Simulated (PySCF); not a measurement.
H₂O₂, triplet, at a fixed, nearly planar trans geometry, close to the ground state's torsional saddle rather than its skewed minimum (a higher spin typed on purpose: for a closed-shell molecule this is an excited state). Base run: MP2/cc-pVTZ in PySCF.

PySCF was given this input:
```python
from pyscf import gto, scf, mp

mol = gto.Mole()
mol.atom = '''
    O    -0.63540000    0.00540000    0.31800000
    O     0.63520000    0.01270000   -0.31820000
    H    -1.23890000   -0.02600000   -0.43600000
    H     1.23910000    0.00790000    0.43620000
'''
mol.basis = 'cc-pvtz'
mol.spin = 2
mol.verbose = 4
mol.build()

mf = scf.UHF(mol)
mf.kernel()

pt = mp.MP2(mf)
pt.kernel()
print('E(MP2) = %.10f' % pt.e_tot)
mf.analyze()
```

The base run was repeated with changes; each row names its change, and settings that it needs were set with it.

```csv
change,ΔE vs base (eV),SCF-reference <S^2>,SCF cycles,SCF-reference dipole (D)
base,0.00,2.045,11,0.06
charge = 0; multiplicity = 5,9.19,6.049,22,0.04
charge = 1; multiplicity = 4,13.07,3.805,17,-
charge = 2; multiplicity = 3,?,?,19,-
charge = 1; multiplicity = 2,?,?,11,-
charge = -1; multiplicity = 2,-1.50,0.759,19,-
charge = 0; multiplicity = 7,19.68,12.025,14,0.12
charge = 0; multiplicity = 1,-4.86,0.000,9,0.07
```

Task: What belongs in the gaps?

Result: 
- charge = 2; multiplicity = 3, ΔE vs base (eV): 30.33
- charge = 2; multiplicity = 3, SCF-reference <S^2>: 2.105
- charge = 1; multiplicity = 2, ΔE vs base (eV): 5.61
- charge = 1; multiplicity = 2, SCF-reference <S^2>: 0.773

Open shells are given as the SCF converged; they aren't shown to be the lowest states, and a large step between rows can be another state.

All states are at the same geometry, so the differences are vertical. Another spin state of an ion may lie lower. Anions depend strongly on diffuse functions, and one that lies above the neutral species isn't bound at this level. A row whose <S^2> is well above S(S+1) is a mixture of spin states.
